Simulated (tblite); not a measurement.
Compound: C4H10S.
Geometry (GFN2-xTB, Å), atoms numbered from 1 in this order:
```xyz
15
C4H10S angstrom
C     -2.0718    0.5779    0.4490
C     -0.9233   -0.0343   -0.3437
C      0.3709   -0.0506    0.4682
C      1.5187   -0.6474   -0.3288
S      3.0756   -0.6982    0.6267
H     -2.2578    0.0052    1.3548
H     -2.9825    0.5876   -0.1450
H     -1.8363    1.6013    0.7335
H     -0.7668    0.5398   -1.2604
H     -1.1819   -1.0555   -0.6328
H      0.6248    0.9714    0.7631
H      0.2258   -0.6337    1.3804
H      1.7074   -0.0862   -1.2447
H      1.3178   -1.6869   -0.5873
H      3.1751    0.6179    0.8026
```

Computed with GFN2-xTB (tblite): harmonic, unscaled wavenumbers at the GFN2-xTB geometry, gas phase. Errors from tens to a few hundred cm⁻¹ against measured bands are possible. Modes of hydrogen on sulfur can be 10 to 20 % off. One conformer, not necessarily the lowest.

Harmonic wavenumbers (cm⁻¹): 89.9, 102.8, 154.3, 214.0, 235.7, 327.7, 391.6, 725.4, 764.6, 789.7, 848.3, 937.2, 948.1, 1065.3, 1080.0, 1102.3, 1122.3, 1209.1, 1229.4, 1261.9, 1278.9, 1306.7, 1363.3, 1416.7, 1453.2, 1492.4, 1497.7, 1502.9, 1505.5, 2434.0, 2957.0, 2967.7, 2973.8, 2980.7, 2987.7, 3004.1, 3032.2, 3036.2, 3041.2.

A = 15950, B = 1335, C = 1279 MHz; mass 90.050 u (most abundant isotopes); point group C1, symmetry number 1.

Question: What is the zero-point energy?

Answer: ½Σν̃ = 28416 cm⁻¹ = 81.25 kcal/mol.

Question: What is S at 400 K and 1 bar for an ideal gas of classical rigid rotors and harmonic oscillators?

Answer: Translation 40.89, rotation 27.75, vibration 23.96: S = 92.6 cal/(mol K).

Question: And Cp and H(400 K) − H(0)?

Answer: Cp = 33.85 cal/(mol K), of which vibrations give 25.90 (their classical limit is 39 R = 77.5); H(400 K) − H(0) = 8.28 kcal/mol without the zero-point energy, 5.11 from vibrations.

Question: What must be added to the electronic energy to get the Gibbs energy at 400 K and 1 bar?

Answer: ZPE + [H(400 K) − H(0)] − T·S = 81.25 + 8.28 − 37.04 = 52.49 kcal/mol.

Question: Blend soft modes into free rotors: weight 1/[1 + (100 cm⁻¹/ν̃)⁴] for the oscillator and the rest for a rotor with moment μB/(μ + B), μ = h/(8π²ν), B = 10⁻⁴⁴ kg m². What vibrational entropy results?

Answer: 22.88 cal/(mol K) in place of 23.96, which changes −T·S at 400 K by +0.43 kcal/mol.

Hindered rotation and anharmonicity are outside this model. Other conformers, if any are populated, would add a mixing term that is left out. The structure is chiral; the term R ln 2 for an equal mix with its mirror image is left out.
